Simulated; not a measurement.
A set of cells, compared by their volume per atom.

Cell A: Na (bcc, Im-3m), 1 atom in the cell, k-point mesh 20×20×20 on the run's own vectors.
```yaml
crystal:
  lattice:
    - [-2.09913, 2.09913, 2.09913]
    - [2.09913, -2.09913, 2.09913]
    - [2.09913, 2.09913, -2.09913]
  atoms:
    - { symbol: Na, position: [0.00000, 0.00000, 0.00000] }
```

Cell B: Na (diamond, Fd-3m), 2 atoms in the cell; this is a structure built by hand that this text hasn't matched to a measured one, k-point mesh 14×14×14 on the run's own vectors.
```
Na
1.0
    0.00000     3.79310     3.79310
    3.79310     0.00000     3.79310
    3.79310     3.79310     0.00000
Na
2
Direct
  0.00000   0.00000   0.00000
  0.25000   0.25000   0.25000
```

Plane-wave PAW calculations with the program, its default PAW set. Each column's cells are at rest at that level. No structure search was made; lower ones may exist. The meshes named are those of the closing points.

Values (Å³):

```json
[
 {"cell": "A", "PBE": "37.00", "r2SCAN (own geometry)": "37.71"},
 {"cell": "B", "PBE": "54.57", "r2SCAN (own geometry)": "55.85"}
]
```

With PBE the value of B exceeds that of A by 17.57 Å³. With r2SCAN (own geometry) the value of B exceeds that of A by 18.14 Å³.
